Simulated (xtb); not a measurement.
xtb input (GFN2-xTB):

```bash
xtb mol.xyz --gfn 2 --sp --chrg 0 --uhf 2
```
mol.xyz:
```
8

C     -0.02656740    -0.39643901     0.74037214
N     -0.04025319     0.87186173     0.00009760
C     -0.04739019    -0.39723479    -0.73890413
H      0.88684478     1.28341918    -0.01317394
H     -0.93332050    -0.60983971     1.29271705
H     -0.96932769    -0.61121579    -1.26527787
H      0.88822522    -0.70100522     1.23593203
H      0.85309603    -0.70234775    -1.25968851
```

End of the output:

```
         :::::::::::::::::::::::::::::::::::::::::::::::::::::
         ::                     SUMMARY                     ::
         :::::::::::::::::::::::::::::::::::::::::::::::::::::
         :: total energy              -9.384111226793 Eh    ::
         :: gradient norm              0.304723302502 Eh/a0 ::
         :: HOMO-LUMO gap              3.470768275249 eV    ::
         ::.................................................::
         :: SCC energy                -9.511165959656 Eh    ::
         :: -> isotropic ES            0.005582436486 Eh    ::
         :: -> anisotropic ES          0.002984436473 Eh    ::
         :: -> anisotropic XC          0.009305338681 Eh    ::
         :: -> dispersion             -0.002544011746 Eh    ::
         :: repulsion energy           0.127054732863 Eh    ::
         :: add. restraining           0.000000000000 Eh    ::
         :: total charge               0.000000000001 e     ::
         :::::::::::::::::::::::::::::::::::::::::::::::::::::

           -------------------------------------------------
          |                Property Printout                |
           -------------------------------------------------

    * Orbital Energies and Occupations

         #    Occupation            Energy/Eh            Energy/eV
      -------------------------------------------------------------
         1        2.0000           -0.6563425             -17.8600
         2        2.0000           -0.5727048             -15.5841
         3        2.0000           -0.5673216             -15.4376
         4        2.0000           -0.5370958             -14.6151
         5        2.0000           -0.5031397             -13.6911
         6        2.0000           -0.4570596             -12.4372
         7        2.0000           -0.4457937             -12.1307
         8        2.0000           -0.4326473             -11.7729
         9        1.0000           -0.4055754             -11.0363
        10        1.0000           -0.0717372              -1.9521 (HOMO)
        11                          0.0558112               1.5187 (LUMO)
Note: The following floating-point exceptions are signalling: IEEE_DENORMAL
normal termination of xtb
        12                          0.1049284               2.8552
        13                          0.1254541               3.4138
        14                          0.1891530               5.1471
        15                          0.2550511               6.9403
        16                          0.3154815               8.5847
        17                          0.3559939               9.6871
      -------------------------------------------------------------
                  HL-Gap            0.1275484 Eh            3.4708 eV
             Fermi-level           -0.2135372 Eh           -5.8106 eV

     #   Z          covCN         q      C6AA      α(0)
     1   6 C        3.735    -0.058    21.712     6.650
     2   7 N        2.673    -0.174    24.773     7.392
     3   6 C        3.735    -0.058    21.712     6.650
     4   1 H        0.860     0.156     1.361     1.827
     5   1 H        0.925     0.051     2.309     2.376
     6   1 H        0.925     0.051     2.309     2.376
     7   1 H        0.925     0.016     2.787     2.611
     8   1 H        0.925     0.016     2.787     2.611

 Mol. C6AA /au·bohr⁶  :        475.589088
 Mol. C8AA /au·bohr⁸  :       9919.379225
 Mol. α(0) /au        :         32.493331

Wiberg/Mayer (AO) data.
largest (>0.10) Wiberg bond orders for each atom

 ---------------------------------------------------------------------------
     #   Z sym  total        # sym  WBO       # sym  WBO       # sym  WBO
 ---------------------------------------------------------------------------
     1   6 C    3.589 --     7 H    0.972     2 N    0.957     5 H    0.947
                             3 C    0.694
     2   7 N    2.935 --     1 C    0.957     3 C    0.957     4 H    0.956
     3   6 C    3.589 --     8 H    0.972     2 N    0.957     6 H    0.947
                             1 C    0.694
     4   1 H    0.976 --     2 N    0.956
     5   1 H    0.997 --     1 C    0.947
     6   1 H    0.997 --     3 C    0.947
     7   1 H    1.000 --     1 C    0.972
     8   1 H    1.000 --     3 C    0.972
 ---------------------------------------------------------------------------

Topologies differ in total number of bonds
Writing topology from bond orders to xtbtopo.mol

molecular dipole:
                 x           y           z       tot (Debye)
 q only:        0.154       0.018      -0.002
   full:        0.374       0.040      -0.005       0.956
molecular quadrupole (traceless):
                xx          xy          yy          xz          yz          zz
 q only:        0.293       1.184      -0.130      -0.007      -0.017      -0.163
  q+dip:        2.807       1.413      -1.484      -0.059      -0.020      -1.323
   full:        2.090       1.375      -1.135      -0.044      -0.019      -0.955

           -------------------------------------------------
          | TOTAL ENERGY               -9.384111226793 Eh   |
          | GRADIENT NORM               0.304723302502 Eh/α |
          | HOMO-LUMO GAP               3.470768275249 eV   |
           -------------------------------------------------

------------------------------------------------------------------------
------------------------------------------------------------------------
 total:
 SCF:
```
